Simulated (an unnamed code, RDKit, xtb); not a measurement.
Species: trans-1,3-butadiene, C₄H₆, net charge 0, singlet state. SMILES: C(=C)C=C

Atoms: C1, C2, C3, C4, H5, H6, H7, H8, H9, H10. Bonds: C1-C2, C1-H5, C1-H6, C2-C3, C2-H7, C3-C4, C3-H8, C4-H9, C4-H10.

Optimised bond lengths (Å) and angles (degrees) at several levels: GFN-FF with xtb; MMFF94 with RDKit; UFF with RDKit; GFN2-xTB with xtb; B3LYP-D3(BJ)/def2-TZVP with the unnamed code.

```
coordinate  GFN-FF  MMFF94    UFF  GFN2-xTB  B3LYP-D3(BJ)/def2-TZVP
----------  ------  ------  -----  --------  ----------------------
C1-C2          ___   1.338  1.330     1.328                   1.334
C1-H5          ___   1.085  1.082     1.076                   1.082
C1-H6          ___   1.085  1.083     1.078                   1.084
C2-C3          ___   1.442  1.471     1.447                   1.452
C2-H7          ___   1.088  1.084     1.083                   1.087
C2-C1-H5       ___   120.5  120.0     122.1                   121.7
C2-C1-H6       ___   122.2  121.2     121.5                   121.3
```

Q: What belongs in the gaps?

A: 
- C1-C2, GFN-FF: 1.326
- C1-H5, GFN-FF: 1.073
- C1-H6, GFN-FF: 1.072
- C2-C3, GFN-FF: 1.449
- C2-H7, GFN-FF: 1.078
- C2-C1-H5, GFN-FF: 121.9
- C2-C1-H6, GFN-FF: 121.0
